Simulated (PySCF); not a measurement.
Isomers of C4H7Cl, mass 90.024 u with the commonest isotopes. Method used: PySCF, PBE0-D3(BJ)/def2-SVP geometry optimisation, gas phase. One conformer each, none proved a minimum here; rigid rotors.

Question: Order these by dipole moment, largest first.
A. `[Cl:1][CH:2]1[CH2:3][CH2:4][CH2:5]1` with Cl1–C2–C3–C4 142°, C2–C3–C4–C5 -20°, C3–C4–C5–C2 20°, Cl1–C2–C5–C4 -142°
B. 1-chloro-2-methylpropene, `C(C)(=CCl)C`
C. `[CH3:1]/[CH:2]=[CH:3]\[CH2:4][Cl:5]` with C2–C3–C4–Cl5 117°

Answer: C (2.25 D), A (2.02 D), B (1.84 D).

Question: Order these by out-of-plane moment Σ m c² = (Ia + Ib − Ic)/2, largest first.
A. `[CH3:1]/[CH:2]=[CH:3]\[CH2:4][Cl:5]` with C2–C3–C4–Cl5 117°
B. `CC1(Cl)CC1`
C. `[Cl:1][CH:2]1[CH2:3][CH2:4][CH2:5]1` with Cl1–C2–C3–C4 142°, C2–C3–C4–C5 -20°, C3–C4–C5–C2 20°, Cl1–C2–C5–C4 -142° (cyclobutyl chloride)
D. 1-chloro-2-methylpropene (`CC(C)=CCl`)

Answer: B (21.73 u·Å²), A (16.72 u·Å²), C (10.24 u·Å²), D (3.16 u·Å²).

Question: Order these by radius of gyration √(Σ m r²/M), largest first.
A. `CC(C)=CCl` (1-chloro-2-methylpropene)
B. `[Cl:1][CH:2]1[CH2:3][CH2:4][CH2:5]1` with Cl1–C2–C3–C4 142°, C2–C3–C4–C5 -20°, C3–C4–C5–C2 20°, Cl1–C2–C5–C4 -142°
C. `CC1(Cl)CC1`
D. `[CH3:1]/[CH:2]=[CH:3]\[CH2:4][Cl:5]` with C2–C3–C4–Cl5 117°

Answer: D (1.891 Å), A (1.766 Å), B (1.630 Å), C (1.532 Å).

```tsv
SMILES	point group	Ia (u·Å²)	Ib (u·Å²)	Ic (u·Å²)	κ	μa (D)	μb (D)	μc (D)
CC(C)=CCl	near Cs	59.85	224.08	277.63	-0.87	1.83	0.17	0.01
ClC1CCC1	Cs	49.75	199.75	229.02	-0.92	1.98	0.00	0.42
C/C=C\CCl	C1	49.90	288.87	305.33	-0.98	2.06	0.10	0.91
CC1(Cl)CC1	Cs	88.50	144.40	189.44	-0.45	1.79	0.39	0.00
```

Cost: 4 timed runs behind this (PBE0-D3(BJ)/def2-SVP geometry optimisation; inputs of 12 atoms) needed 12 to 41 s of wall time each, on one thread of Intel Xeon 6975P-C or Intel Xeon Platinum 8375C (where recorded). Some hosts were shared with other jobs.
